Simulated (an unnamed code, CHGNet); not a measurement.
# Antifluorite Mg2Sn: enthalpy of formation by level of theory

No measured value is used here. Energies are static (no zero-point or thermal part), relative to hcp Mg and β-Sn.

```json
[
 {"level (code)": "CHGNet 0.3.0", "value (eV/atom)": "-0.161"},
 {"level (code)": "LDA (unnamed code)", "value (eV/atom)": "(withheld)"},
 {"level (code)": "PBE (unnamed code)", "value (eV/atom)": "-0.205"},
 {"level (code)": "RPBE (unnamed code)", "value (eV/atom)": "-0.201"},
 {"level (code)": "rVV10 (unnamed code)", "value (eV/atom)": "-0.176"},
 {"level (code)": "HSE06-D3(BJ) (unnamed code)", "value (eV/atom)": "-0.246"},
 {"level (code)": "Hartree–Fock (unnamed code)", "value (eV/atom)": "(withheld)"}
]
```

**Question.** What belongs in the gaps?

**Answer.** 
- LDA (unnamed code), value (eV/atom): -0.237
- Hartree–Fock (unnamed code), value (eV/atom): -0.726

Density-functional levels without +SOC have no spin–orbit coupling, which shifts binding energies of heavy elements. Hartree–Fock leaves out correlation and describes metals poorly, and both reference elements are metals here, so its value is no guide to the real stability. Each level is taken at its own relaxed cell. Cutoffs and k meshes differ between the levels. The unnamed code's density-functional and Hartree–Fock values are scalar-relativistic unless marked +SOC, with PAW data made under PBE.

Machine-learned potentials (CHGNet 0.3.0) are trained on DFT data: a solid inside that data is no test of them.
